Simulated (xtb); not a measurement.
C$_{4}$H$_{4}$N, charge +1, singlet, geometry from GFN2-xTB of the parent state (a state made from the parent by changing its charge); xtb with GFN0-xTB.

xtb was given this input:
```
$ xtb mol.xyz --gfn 0 --chrg 1 --uhf 0 --json

# file mol.xyz
9

H     -0.00206189     0.03049081     2.12624397
N     -0.00126690     0.06226066     1.11454632
C     -0.00536836     1.24878006     0.38025704
C      0.00402321    -1.07819475     0.34249460
C     -0.00216324     0.74976132    -0.93377641
C      0.00353821    -0.66177312    -0.96168226
H      0.00762357    -2.07251365     0.77880786
H     -0.00381748     1.36563644    -1.83533637
H      0.00694517    -1.31087927    -1.83529748
```

### Question
Predict the main parts of the log of this xtb run.

### Answer

```
   ID    Z sym.   atoms
    1    1 H      1, 7-9
    2    7 N      2
    3    6 C      3-6

           -------------------------------------------------
          |                Calculation Setup                |
           -------------------------------------------------

           -------------------------------------------------
          |                 G F N 0 - x T B                 |
           -------------------------------------------------

          ...................................................
          :                      SETUP                      :
          :.................................................:
          :  # basis functions                  28          :
          :  # atomic orbitals                  28          :
          :  # shells                           18          :
          :  # electrons                        24          :
          :  electronic temp.          300.0000000     K    :
          :  accuracy                    1.0000000          :
          :  -> integral cutoff          0.2500000E+02      :
          :  -> integral neglect         0.1000000E-07      :
          ...................................................

         :::::::::::::::::::::::::::::::::::::::::::::::::::::
         ::                     SUMMARY                     ::
         :::::::::::::::::::::::::::::::::::::::::::::::::::::
         :: total energy             -11.707272529098 Eh    ::
         :: gradient norm              0.121855402814 Eh/a0 ::
         :: HOMO-LUMO gap              0.065887077046 eV    ::
         ::.................................................::
         :: H0 energy                -13.239992923952 Eh    ::
         :: repulsion energy           0.205876647268 Eh    ::
         :: electrostat energy         1.353777890449 Eh    ::
         :: -> Gsolv                   0.000000000000 Eh    ::
         ::    -> Gsasa                0.000000000000 Eh    ::
         ::    -> Gshift               0.000000000000 Eh    ::
         :: dispersion energy         -0.001884710218 Eh    ::
         :: short-range corr.         -0.025049432645 Eh    ::
         :: add. restraining           0.000000000000 Eh    ::
         :: total charge               1.000000000000 e     ::
         :::::::::::::::::::::::::::::::::::::::::::::::::::::

           -------------------------------------------------
          |                Property Printout                |
           -------------------------------------------------

    * Orbital Energies and Occupations

         #    Occupation            Energy/Eh            Energy/eV
      -------------------------------------------------------------
         1        2.0000           -0.7191932             -19.5702
         2        2.0000           -0.6408974             -17.4397
         3        2.0000           -0.6265420             -17.0491
         4        2.0000           -0.5964484             -16.2302
         5        2.0000           -0.5892880             -16.0353
         6        2.0000           -0.5671802             -15.4338
         7        2.0000           -0.5171654             -14.0728
         8        2.0000           -0.5145497             -14.0016
         9        2.0000           -0.5054351             -13.7536
        10        2.0000           -0.4994115             -13.5897
        11        2.0000           -0.4296094             -11.6903
        12        1.5630           -0.4138076             -11.2603 (HOMO)
        13        0.4370           -0.4113863             -11.1944 (LUMO)
        14                         -0.2458121              -6.6889
        15                         -0.2053843              -5.5888
        16                         -0.1418775              -3.8607
        17                         -0.1219283              -3.3178
        18                         -0.1170712              -3.1857
        19                         -0.1025448              -2.7904
        20                          0.0368836               1.0037
        21                          0.0960913               2.6148
        22                          0.1324147               3.6032
        23                          0.1683888               4.5821
       ...                                ...                  ...
        28                          0.6318083              17.1924
      -------------------------------------------------------------
                  HL-Gap            0.0024213 Eh            0.0659 eV
             Fermi-level            0.0000000 Eh            0.0000 eV

     #   Z          covCN         q      C6AA      α(0)
     1   1 H        0.860     0.451     0.397     0.987
     2   7 N        2.867    -0.682    36.932     9.099
     3   6 C        1.967     0.365    23.512     7.821
     4   6 C        2.965     0.270    23.670     7.955
     5   6 C        3.105     0.017    28.968     8.793
     6   6 C        2.999    -0.056    30.949     9.097
     7   1 H        0.925     0.187     1.165     1.688
     8   1 H        0.924     0.218     1.012     1.573
     9   1 H        0.925     0.230     0.957     1.530

 Mol. C6AA /au·bohr⁶  :        924.735321
 Mol. C8AA /au·bohr⁸  :      23224.427630
 Mol. α(0) /au        :         48.544046

Wiberg/Mayer (AO) data.
largest (>0.10) Wiberg bond orders for each atom

 ---------------------------------------------------------------------------
     #   Z sym  total        # sym  WBO       # sym  WBO       # sym  WBO
 ---------------------------------------------------------------------------
     1   1 H    0.975 --     2 N    0.945
     2   7 N    3.564 --     3 C    1.252     4 C    1.211     1 H    0.945
     3   6 C    2.445 --     2 N    1.252     5 C    1.079
     4   6 C    3.498 --     2 N    1.211     6 C    1.193     7 H    0.972
     5   6 C    3.801 --     6 C    1.613     3 C    1.079     8 H    0.972
     6   6 C    3.881 --     5 C    1.613     4 C    1.193     9 H    0.971
     7   1 H    0.984 --     4 C    0.972
     8   1 H    0.990 --     5 C    0.972
     9   1 H    0.982 --     6 C    0.971
 ---------------------------------------------------------------------------

Topologies differ in total number of bonds
Writing topology from bond orders to xtbtopo.mol

 dipole moment from electron density (au)
     X       Y       Z
   0.0043  -1.2491   0.7447  total (Debye):    3.696

           -------------------------------------------------
          | TOTAL ENERGY              -11.707272529098 Eh   |
          | GRADIENT NORM               0.121855402814 Eh/α |
          | HOMO-LUMO GAP               0.065887077046 eV   |
           -------------------------------------------------

normal termination of xtb
```
